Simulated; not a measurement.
Input (PBE-QIDH/def2-TZVPD):

Input:
```yaml
crystal:
  periodic: [false, false, false]
  atoms:
    - {symbol: C, position_ang: [1.54226198, 0.72996162, 0.05913173]}
    - {symbol: C, position_ang: [0.03147153, 0.87647747, 0.07696837]}
    - {symbol: S, position_ang: [-0.75215962, -0.79176236, -0.15332890]}
    - {symbol: H, position_ang: [-2.03095721, -0.51767938, 0.19283843]}
    - {symbol: H, position_ang: [-0.35906008, 1.29008580, 1.00363141]}
    - {symbol: H, position_ang: [-0.34842124, 1.44480575, -0.77233556]}
    - {symbol: H, position_ang: [1.97076533, 1.73043328, 0.13310748]}
    - {symbol: H, position_ang: [1.90704565, 0.14971257, 0.90670344]}
    - {symbol: H, position_ang: [1.90018607, 0.28177778, -0.86753168]}
    - {symbol: H, position_ang: [-0.44740576, -1.34957244, 1.04024839]}
basis:
  gaussian:
    orbitals: def2-TZVPD
hamiltonian:
  xc: {name: PBE-QIDH}
total_charge: 1
magnetization: {spin_polarized: false}
correlation: {electrons: outside_noble_gas}
```

Output:

```
Functional definition: PBE-QIDH
integrals: 0.26 GiB planned
1285 factors; integrals over basis functions are off by at most 7.7e-4 eV
mean field: 0.95 GiB planned
mean field evaluation 1: about -12996.0641 eV, gradient 5.1e1 eV
mean field evaluation 2: about -12996.0926 eV, gradient 5.1e1 eV
mean field evaluation 4: about -13002.4536 eV, gradient 3.1e0 eV
mean field evaluation 8: about -13002.4869 eV, gradient 2.4e-1 eV
mean field evaluation 16: about -13002.4871 eV, gradient 5.5e-5 eV
mean field -13002.48711669 eV, -477.8325881362 hartree, gradient 2.9e-6 eV, S^2 0.000000; 0 other end points of the search recorded, 0 dependent functions left out
7 core orbitals not correlated
reference -13002.48712898 eV, -477.8325885878 hartree; 10, 10 occupied and 166, 166 virtual orbitals, 1285 factors
second order -15.79485768 eV of doubles, -0.00000000 eV of singles
Total energy: -13007.75208154 eV, -478.0260720257 hartree
```
